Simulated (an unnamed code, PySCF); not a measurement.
System: C2H9ClSi2, charge 0, multiplicity 1. 
Geometry from a B3LYP-D3(BJ)/def2-TZVP (unnamed code) optimisation:
SMILES: Cl[SiH2][SiH](C)C
```xyz
14

C     -1.6376     1.6539    -0.3761
Si    -0.9293     0.0330    -1.0087
C     -1.8436    -1.4411    -0.2874
Si     1.3277    -0.0996    -0.3901
Cl     1.3901    -0.0439     1.6987
H     -2.7001     1.7317    -0.6167
H     -1.1270     2.5106    -0.8191
H     -1.5291     1.7199     0.7081
H     -0.9997    -0.0050    -2.4953
H     -2.9080    -1.3911    -0.5272
H     -1.4527    -2.3817    -0.6789
H     -1.7407    -1.4590     0.7992
H      1.9881    -1.3595    -0.8065
H      2.1476     1.0360    -0.8751
```


Quantity: enthalpy of formation at 298 K (from the atomisation energy, B3LYP-D3(BJ)/def2-TZVP harmonic zero-point and thermal terms from PySCF, and the atoms' enthalpies of formation in the G2/97 table, which holds older values for B and Si; no spin-orbit terms, and no core term in the frozen-core levels), in kcal/mol. Valence correlation only, unless marked. Open shells are spin-unrestricted. Spin-orbit coupling is left out. No relativistic terms. The coupled-cluster limit lacks core correlation, which all-electron functionals hold. Basis-set limits of correlation are two-point, X^-3; Hartree-Fock from the larger set.

| level | program | enthalpy of formation at 298 K (kcal/mol) |
|---|---|---|
| revPBE-D3(BJ)/def2-TZVPD | unnamed code + dftd3 | -36.1 |

### Question
What does CCSD(T)/CBS(cc-pV(T+d)Z,cc-pV(Q+d)Z) (unnamed code) give?

### Answer
-56.3 kcal/mol
